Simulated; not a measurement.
Species: LiCl, charge 0, multiplicity 1. SMILES: [Cl][Li]
Geometry: optimised at B3LYP-D3(BJ)/def2-TZVP.

Wanted: enthalpy of formation at 298 K, in kcal/mol. Set-up: non-relativistic; frozen cores in correlated levels; no spin-orbit coupling; UHF or UKS for open shells; six Cartesian d functions in 6-31G* and its kin unless marked 5d. CBS marks a two-point X^-3 extrapolation of the correlation energy; Hartree-Fock from the larger set. First-principles rows: single points at B3LYP-D3(BJ) geometries, with unscaled harmonic terms from B3LYP/6-31G* at its own minima, enthalpies of formation by atomisation with measured atoms.

| species | coefficient | E at B3LYP/6-31G*, Eh | E at PBE0/def2-TZVPD, Eh | H(298 K) - E, kcal/mol |
|---|---|---|---|---|
| [Li][Cl] | +1 | -467.79605 | -467.63741 | 3.07 |
| Cl atom | -1 | -460.13624 | -459.99797 | - |
| Li atom | -1 | -7.49098 | -7.46705 | - |

The atoms take no thermal term, since their enthalpies of formation at 0 K are used: the result is the sum of coefficient times E, plus the molecule's thermal term, plus number times (enthalpy of formation minus H(298) - H(0)) over the atoms. Measured values of the atoms (G2/97 table in ASE), kcal/mol:

```json
[
 {"atom": "Cl", "number": "1", "enthalpy of formation of the gas at 0 K": "28.59", "H(298) - H(0) of the element's standard state": "1.10"},
 {"atom": "Li", "number": "1", "enthalpy of formation of the gas at 0 K": "37.69", "H(298) - H(0) of the element's standard state": "1.10"}
]
```

Coupled cluster is a level with limits of its own, used here on species with T1 under 0.025 (0.045 for open shells) and stable references: CCSD(T)/CBS(def2-TZVPPD,def2-QZVPPD). Value to compare with, CCSD(T)/CBS(def2-TZVPPD,def2-QZVPPD): -46.3 kcal/mol. 1 Eh = 627.5095 kcal/mol.

Task: Compute it at each level from the table, and compare with CCSD(T)/CBS(def2-TZVPPD,def2-QZVPPD).

Result: 
- B3LYP/6-31G*: the sum of coefficient times E is -0.16883 Eh, or -105.94 kcal/mol; the thermal terms add 3.07; the atoms' measured terms add 64.08. Result: -38.8 kcal/mol. Its difference against CCSD(T)/CBS(def2-TZVPPD,def2-QZVPPD) is 7.5 kcal/mol.
- PBE0/def2-TZVPD: the sum of coefficient times E is -0.17239 Eh, or -108.18 kcal/mol; the thermal terms add 3.07; the atoms' measured terms add 64.08. Result: -41.0 kcal/mol. Its difference against CCSD(T)/CBS(def2-TZVPPD,def2-QZVPPD) is 5.3 kcal/mol.
